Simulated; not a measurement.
**The sulfur atom (triplet): the correlation ladder, cc-pVQZ**

Aim: climb from Hartree-Fock through coupled cluster and multireference methods for the sulfur atom (triplet) at one geometry and basis, and see what each rung misses.

Method: cc-pVQZ, correlated electrons: outside noble gas; program: unnamed code, Gaussian basis.

The runs, in order: UHF; CCSD(T) on ROHF; CCSD(T) on UHF; BCCD(T) on ROHF; CISD; CCSDT(Q) on ROHF; CCSDT(Q) on UHF; CASSCF and MRCISD+Q, 6 electrons in 4 orbitals; CASSCF and MRCISD+Q(relaxed), 6 electrons in 4 orbitals; CASSCF and NEVPT4(SD), 6 electrons in 4 orbitals; CASSCF and NEVPT2, 6 electrons in 4 orbitals.

### Step 1. The atom

A free atom, in its lowest state of this spin that the program finds.

1 atom, charge 0, spin multiplicity 3.

In the tables R marks a restricted open-shell determinant and U an unrestricted one; 'valence' is the active space of 6 electrons in 4 orbitals; correlation energies count from the lowest restricted Hartree-Fock solution.

### Step 2. UHF

The input, in.yaml:

```yaml
crystal:
  periodic: [false, false, false]
  atoms:
    - {symbol: S, position_ang: [0.000000, 0.000000, 0.000000]}
basis:
  gaussian: {orbitals: cc-pVQZ}
magnetization: {spin_polarized: true, initial_magnetization: 2}
hamiltonian: {xc: hf}
output: {orbitals: {seedname: orbitals}}
```

On the command line:

```console
$ dft run in.yaml --threads 1 --pin off --events-out ev --progress --plain --max-ram 2393MiB
```

The runs that follow: CCSD(T) on ROHF; CCSD(T) on UHF; BCCD(T) on ROHF; CISD; CCSDT(Q) on ROHF; CCSDT(Q) on UHF; CASSCF and MRCISD+Q, 6 electrons in 4 orbitals; CASSCF and MRCISD+Q(relaxed), 6 electrons in 4 orbitals; CASSCF and NEVPT4(SD), 6 electrons in 4 orbitals; CASSCF and NEVPT2, 6 electrons in 4 orbitals.

Before running them: what should the planned runs give, taken together? Wanted: correlation energy, UCCSDT(Q); RMP2 from UCCSDT(Q); UMP2 from UCCSDT(Q); RCCSD from UCCSDT(Q); RCCSD(T) from UCCSDT(Q); UCCSD(T) from UCCSDT(Q); RCCSDT(Q) from UCCSDT(Q); NEVPT2 valence from UCCSDT(Q); NEVPT4(SD) valence from UCCSDT(Q).

**Answer**, as computed:

| quantity | value |
| --- | --- |
| correlation energy, UCCSDT(Q) | -4.3939 eV |
| RMP2 from UCCSDT(Q) | +726.9 meV |
| UMP2 from UCCSDT(Q) | +768.6 meV |
| RCCSD from UCCSDT(Q) | +191.0 meV |
| RCCSD(T) from UCCSDT(Q) | +28.5 meV |
| UCCSD(T) from UCCSDT(Q) | +26.9 meV |
| RCCSDT(Q) from UCCSDT(Q) | +2.0 meV |
| NEVPT2 valence from UCCSDT(Q) | +1002.4 meV |
| NEVPT4(SD) valence from UCCSDT(Q) | +137.8 meV |
| MRCISD+Q valence from UCCSDT(Q) | +46.9 meV |
| levels within 1 kcal/mol (43 meV) | RCCSD(T), UCCSD(T), BCCD(T), RCCSDT, UCCSDT, RCCSDT(Q) |
| T1 diagnostic | 0.016 |
| effectively unpaired electrons | 2.00 |

**Reading.** RCCSD(T) lands +28.5 meV from the yardstick (0.6 % of the correlation energy). One determinant dominates. Of the multireference levels listed MRCISD+Q valence comes nearest (+46.9 meV). These misses are within one basis and frozen core, not against nature; frozen cores of the runs differ by up to some meV.

Timing: 11 timed runs behind this took 0.27 to 24 s of wall time each (median 1.3 s), on one thread of Arm Neoverse V1. Of these: CCSD(T)/cc-pVQZ (2 runs), 1.3 to 1.4 s each; BCCD(T)/cc-pVQZ, 1.8 s; CCSDT(Q)/cc-pVQZ (2 runs), 21 to 24 s each. Each time covers all that its run computed. The hosts were shared, so the times are rough. The program was a development build.
